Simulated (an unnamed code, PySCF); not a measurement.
Molecule: C$_{3}$H$_{8}$BO, charge 0, multiplicity 2. It need not be the lowest isomer of its formula. SMILES: [CH2]OB(C)C
Coordinates optimised at B3LYP-D3(BJ)/def2-TZVP (unnamed code):
```
B
O 1 1.3810
C 2 1.3485 1 125.69
H 3 1.0773 2 115.81 1 180.00
H 3 1.0793 4 123.75 2 180.00
C 1 1.5669 2 115.95 3 180.00
H 6 1.0903 1 113.43 2 0.00
H 6 1.0957 7 108.49 1 123.04
H 6 1.0957 7 108.49 8 113.91
C 1 1.5739 2 120.74 3 0.00
H 10 1.0901 1 112.43 2 -180.00
H 10 1.0955 11 107.72 1 123.03
H 10 1.0955 11 107.72 12 113.93
```
Charge 0, spin multiplicity 2.


Property: enthalpy of formation at 298 K (from the atomisation energy, B3LYP-D3(BJ)/def2-TZVP harmonic zero-point and thermal terms from PySCF, and the atoms' enthalpies of formation in the G2/97 table, which holds older values for B and Si; no spin-orbit terms, and no core term in the frozen-core levels), in eV. Valence correlation only, unless marked. UHF or UKS for open shells. No spin-orbit coupling. Non-relativistic. The coupled-cluster limit lacks core correlation, which all-electron functionals hold. Basis-set limits of correlation are two-point, X^-3; Hartree-Fock from the larger set.

```
level                                program  enthalpy of formation at 298 K (eV)
----------------------------  --------------  -----------------------------------
HF/cc-pVTZ                           unnamed                                10.76
PBE/def2-TZVPD                       unnamed                                -2.92
PBE-D3(BJ)/def2-TZVPD        unnamed + dftd3                                -3.14
BLYP-D4/def2-TZVPD           unnamed + dftd4                                -1.97
r2SCAN-D3(BJ)/def2-TZVPD     unnamed + dftd3                                -2.42
B3LYP-D3(BJ)/def2-TZVPD      unnamed + dftd3                                -2.20
B3LYP-D4/def2-TZVPD          unnamed + dftd4                                -2.16
PBE0/6-31G*                          unnamed                                -2.33
PBE0-D3(BJ)/def2-TZVP        unnamed + dftd3                                -2.38
PBE0/def2-TZVP                       unnamed                                -2.19
PBE0/def2-TZVPD                      unnamed                                -2.19
PBE0/def2-QZVPP                      unnamed                                -2.27
r2SCANh-D4/def2-TZVPD        unnamed + dftd4                                -2.15
r2SCAN0-D4/def2-TZVPD        unnamed + dftd4                                -1.78
LC-wPBE-D4/def2-TZVPD        unnamed + dftd4                                -2.34
B2GP-PLYP-D3(BJ)/def2-TZVPD  unnamed + dftd3                                -1.45
MP2/6-31G                            unnamed                                 5.11
RI-MP2/CBS(cc-pVTZ,cc-pVQZ)          unnamed                                -2.57
SCS-MP2/6-31G*                       unnamed                                 2.28
CCSD/cc-pVTZ                         unnamed                                -0.08
CCSD(T)/CBS(cc-pVTZ,cc-pVQZ)         unnamed                                -1.83
```
